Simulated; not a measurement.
Input file:

```yaml
crystal:
  periodic: [false, false, false]
  atoms:
    - {symbol: S, position_ang: [0.000000, -0.250020, 1.750402]}
    - {symbol: P, position_ang: [0.000000, 0.517658, 0.000000]}
    - {symbol: S, position_ang: [0.000000, -0.250020, -1.750402]}
basis:
  gaussian: {orbitals: def2-SVP}
magnetization: {spin_polarized: true, initial_magnetization: 1}
correlation: {method: ccsd, electrons: outside_noble_gas}
output: {forces: true}
```

```sh
$ dft run in.yaml --threads 1 --pin off --events-out ev --progress --plain --max-ram 2393MiB
```

Log:

```
476 factors; integrals over basis functions are off by at most 1.1e-3 eV
mean field evaluation 1: about -30895.1088 eV, gradient 1.4e1 eV
mean field evaluation 2: about -30895.1167 eV, gradient 1.4e1 eV
mean field evaluation 4: about -30896.4904 eV, gradient 1.7e0 eV
mean field evaluation 8: about -30896.5366 eV, gradient 3.1e-3 eV
mean field evaluation 16: about -30896.5258 eV, gradient 1.9e-1 eV
mean field evaluation 32: about -30895.4338 eV, gradient 5.6e0 eV
mean field evaluation 64: about -30894.8162 eV, gradient 8.3e-4 eV
mean field evaluation 96: about -30894.3853 eV, gradient 3.6e-4 eV
mean field evaluation 128: about -30893.3237 eV, gradient 5.0e-2 eV
mean field evaluation 160: about -30895.3920 eV, gradient 1.8e-3 eV
mean field -30896.53664840 eV, -1135.4267794042 hartree, gradient 5.6e-6 eV, S^2 0.780861; 11 other end points of the search recorded, 0 dependent functions left out
determinant -30896.53664840 eV, -1135.4267794042 hartree, with singles and doubles -30907.00988328 eV, -1135.8116636869 hartree
determinant -30895.39198231 eV, -1135.3847137012 hartree, with singles and doubles -30905.39094216 eV, -1135.7521686980 hartree
determinant -30894.81618794 eV, -1135.3635536484 hartree, with singles and doubles -30905.38142727 eV, -1135.7518190324 hartree
determinant -30894.38529623 eV, -1135.3477186700 hartree, with singles and doubles -30904.10484693 eV, -1135.7049055701 hartree
determinant -30894.32923873 eV, -1135.3456585949 hartree, with singles and doubles -30904.88696973 eV, -1135.7336480527 hartree
determinant -30894.09848094 eV, -1135.3371784026 hartree, with singles and doubles -30903.95363192 eV, -1135.6993485209 hartree
determinant -30894.02817285 eV, -1135.3345946277 hartree, with singles and doubles -30903.95558255 eV, -1135.6994202053 hartree
determinant -30893.32165245 eV, -1135.3086304820 hartree, with singles and doubles -30903.62812606 eV, -1135.6873864011 hartree
15 core orbitals not correlated: weight in the atoms' cores, before any rotation towards them, 1.000 or more for the frozen orbitals, at most 0.000 for the correlated occupied ones
reference -30896.53664840 eV, -1135.4267794042 hartree; 9, 8 occupied and 30, 31 virtual orbitals, 476 factors
second order -9.77865368 eV of doubles, -0.00000000 eV of singles
cycle   1  -10.47326541 eV  change   -3.1e-5 eV  update   1.4e-3
cycle   2  -10.47359818 eV  change   -3.3e-4 eV  update   1.0e-3
cycle   3  -10.47330311 eV  change    3.0e-4 eV  update   3.8e-4
cycle   4  -10.47339541 eV  change   -9.2e-5 eV  update   1.6e-4
cycle   5  -10.47363330 eV  change   -2.4e-4 eV  update   3.8e-5
cycle   6  -10.47365772 eV  change   -2.4e-5 eV  update   1.8e-5
cycle   7  -10.47364842 eV  change    9.3e-6 eV  update   8.2e-6
cycle   8  -10.47364020 eV  change    8.2e-6 eV  update   3.5e-6
cycle   9  -10.47364125 eV  change   -1.1e-6 eV  update   1.3e-6
cycle  10  -10.47364091 eV  change    3.5e-7 eV  update   4.1e-7
cycle  11  -10.47364135 eV  change   -4.4e-7 eV  update   1.5e-7
the calculation of the forces begins
mean field evaluation 192: about -30896.5366 eV, gradient 5.6e-6 eV
Total energy: -30907.01028975 eV, -1135.8116786243 hartree
Atom 0 at     0.000000    -0.250020     1.750402 Å, force     0.000000    -0.201289     0.478984 eV/Å
Atom 1 at     0.000000     0.517658     0.000000 Å, force    -0.000000     0.402578    -0.000000 eV/Å
Atom 2 at     0.000000    -0.250020    -1.750402 Å, force    -0.000000    -0.201289    -0.478984 eV/Å
Dipole moment:    -0.000000     0.099238     0.000000 e Å
```

Forces (eV/Å):
```
S    0.000 -0.201  0.479
P    0.000  0.403  0.000
S    0.000 -0.201 -0.479
```

Ran on 1 thread of Arm Neoverse V1, shared host: 12 s wall, 0.16 GiB peak host memory.
